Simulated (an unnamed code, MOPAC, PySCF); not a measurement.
Quantity: isomer energy relative to the lowest isomer of its set, in kcal/mol, for 18 gas-phase cases. Each level is set beside frozen-core CCSD(T)/cc-pVTZ (unnamed code) at the same geometry; that level has limits of its own, so these are differences and not errors against nature. The cases were drawn at random from main-group species without core potentials whose T1 diagnostic is under 0.02 (0.04 for open shells) and whose DFT solution showed no instability where it was tested. HF, MP2 and DFT values come from PySCF or the unnamed code, semi-empirical ones (differences of heats of formation) from MOPAC.

```
case                                                                                       reference level  PBE-D3(BJ)/def2-TZVP
-----------------------------------------------------------------------------------------  ---------------  --------------------
`B[SiH2][SiH2][SiH3]` against `B[SiH]([SiH3])[SiH3]`                                                  1.18                  0.72
`C=COC` (C–C–O–C torsion 0°) against `CC(C)=O`                                                        25.5                  25.6
`N#CC1=C[SiH2]C=C1` against `N#C[SiH]1C=CC=C1`                                                        10.1                  7.33
`C=BBO` against `BCB=O`                                                                               39.8                  36.9
`C/C=C/O` (C–C–O–H torsion 180°) against `CC(C)=O`                                                    17.2                  17.2
`[SiH3]c1ccco1` against `[SiH3]c1ccoc1`                                                               0.90                  0.50
`NC1=CC=C[SiH2]1` against `N[SiH]1C=CC=C1`                                                            21.6                  14.9
`FC1=CC=C[SiH2]1` against `F[SiH]1C=CC=C1`                                                            51.8                  46.9
`BOB=C` against `BCB=O`                                                                               20.9                  17.8
`FC1=C[SiH2]C=C1` against `F[SiH]1C=CC=C1`                                                            44.6                  40.4
`B/C=C\C` against `B/C=C/C`                                                                           2.13                  1.99
`[SiH3][SiH2][SiH2][SiH3]` (Si–Si–Si–Si torsion 180°) against `[SiH3][SiH]([SiH3])[SiH3]`             1.30                  1.24
`Bc1cocc1S` against `Bc1occc1S`                                                                       3.66                  5.92
`OC1BB1` against `BCB=O`                                                                              90.5                  81.0
`OC1CC1` (H–O–C–C torsion 37°) against `CC(C)=O`                                                      29.4                  28.7
`NC1=C[SiH2]C=C1` against `N[SiH]1C=CC=C1`                                                            16.3                  11.8
`Bc1coc(S)c1` against `Bc1occc1S`                                                                     2.84                  5.81
`CBB=O` against `BCB=O`                                                                               3.13                  2.49
```

Q: How far do PBE and the other levels lie from the reference level over this set, and where does PBE do worst and best?

A: 
```tsv
level	cases	mean signed difference	mean absolute difference	largest
B3LYP-D3(BJ)/def2-TZVP	9	-0.43	1.17	-4.30
PBE-D3(BJ)/def2-TZVP	18	-1.98	2.57	-9.50
PBE0-D3(BJ)/def2-TZVP	5	-0.34	1.51	-2.34
ωB97X-D3(BJ)/def2-TZVP	5	-0.21	0.29	-0.59
frozen-core MP2/cc-pVTZ	18	+0.87	1.08	+4.30
B3LYP/3-21G	18	+0.24	3.73	+13.4
B3LYP/6-311+G**	18	-1.14	1.75	-5.54
B3LYP/6-31G*	18	-0.05	2.69	+6.28
B3LYP/LANL2DZ	10	-3.85	4.48	-13.2
BP86/6-31G*	18	-1.40	3.39	-8.98
M06-2X/6-31G*	18	+0.05	1.82	+6.81
PBE/6-31G*	18	-1.54	3.54	-9.60
SVWN5/6-31G*	18	-3.07	4.45	-11.8
frozen-core MP2/6-31G*	18	+2.92	3.29	+13.8
HF/3-21G	18	+2.29	4.56	+26.9
HF/6-31G*	18	+2.60	3.50	+19.9
HF/STO-3G	18	-0.45	9.59	+41.6
HF/cc-pVTZ	18	+1.16	2.27	+13.1
AM1	18	+3.08	7.88	+38.2
PM3	18	-1.98	3.48	-9.18
PM6	18	-0.77	4.79	-14.5
PM7	18	-0.97	4.10	-15.0
```
PBE-D3(BJ)/def2-TZVP lies farthest off for `OC1BB1` against `BCB=O` (-9.50 kcal/mol); `NC1=CC=C[SiH2]1` against `N[SiH]1C=CC=C1` (-6.65 kcal/mol); `FC1=CC=C[SiH2]1` against `F[SiH]1C=CC=C1` (-4.93 kcal/mol). It lies closest for `C/C=C/O` (C–C–O–H torsion 180°) against `CC(C)=O` (+0.01 kcal/mol); `C=COC` (C–C–O–C torsion 0°) against `CC(C)=O` (+0.02 kcal/mol); `[SiH3][SiH2][SiH2][SiH3]` (Si–Si–Si–Si torsion 180°) against `[SiH3][SiH]([SiH3])[SiH3]` (-0.07 kcal/mol).
